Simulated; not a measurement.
How the smallest direct gap on the k points sampled of solid bromine moves with the method

No measured value is used here.

```json
[
 {"level (code)": "LDA", "value (eV)": "1.49", "cell (Å³/atom)": "34.23"},
 {"level (code)": "PBE", "value (eV)": "1.64", "cell (Å³/atom)": "34.23"},
 {"level (code)": "PBEsol+SOC", "value (eV)": "(withheld)", "cell (Å³/atom)": "34.23"},
 {"level (code)": "r²SCAN+SOC", "value (eV)": "1.78", "cell (Å³/atom)": "34.23"},
 {"level (code)": "HSE06", "value (eV)": "2.94", "cell (Å³/atom)": "40.05"},
 {"level (code)": "PBE0", "value (eV)": "3.72", "cell (Å³/atom)": "40.21"},
 {"level (code)": "G0W0@PBEsol", "value (eV)": "(withheld)", "cell (Å³/atom)": "34.23"}
]
```

Problem. Some entries are withheld; supply them.

Solution. 
- PBEsol+SOC, value (eV): 1.43
- G0W0@PBEsol, value (eV): 3.07 ± 0.005

Computed values are for a static lattice. Levels without +SOC have no spin–orbit coupling; where heavier elements are present it shifts gaps, mostly down, and can invert bands.  A ± on a computed value is a rough bar: the spread of its extrapolation, a floor set from checks against published values, or a statistical error. HSE06, PBE0: the cell comes from a level without a dispersion term, which matters for the spacing of layers, chains or molecules. Values are at the measured cell (atoms relaxed with PBEsol); HSE06 at the level's own equilibrium cell; PBE0 at the level's own relaxed cell. Cutoffs and k meshes differ between the levels. The program's density-functional and Hartree–Fock values are scalar-relativistic unless marked +SOC, with PAW data made under PBE.
